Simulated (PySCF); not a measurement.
Donors bound to Al(Cl)3. All species are isolated molecules in the gas phase. One relaxed conformer stands for each flexible species; it need not be the lowest. Strings in code marks are SMILES.

Method: PBE-D3(BJ)/def2-TZVP // PBE0-D3(BJ)/def2-SVP in PySCF. Excitations are Tamm–Dancoff values on a coarser integration grid. The basis has no diffuse functions, so Rydberg states are missing or too high.

| species | T1 excitation (TDA) (eV) | S1 oscillator strength | dipole moment (D) | S1–T1 gap (TDA) (eV) |
|---|---|---|---|---|
| free base NH3 (`N`) | – | – | [?] | – |
| adduct with O(CH3)2 | 6.33 | 0.000 | – | 0.10 |
| free base pyridine | 3.73 | 0.004 | 2.15 | [?] |
| adduct with CH3CN ([Al(Cl)3(CH3CN)]) | 4.22 | [?] | 9.61 | 0.03 |

Problem. What belongs in the gaps?

Solution. 
- free base NH3 (`N`), dipole moment (D): 1.75
- free base pyridine, S1–T1 gap (TDA) (eV): 0.63
- adduct with CH3CN ([Al(Cl)3(CH3CN)]), S1 oscillator strength: 0.002
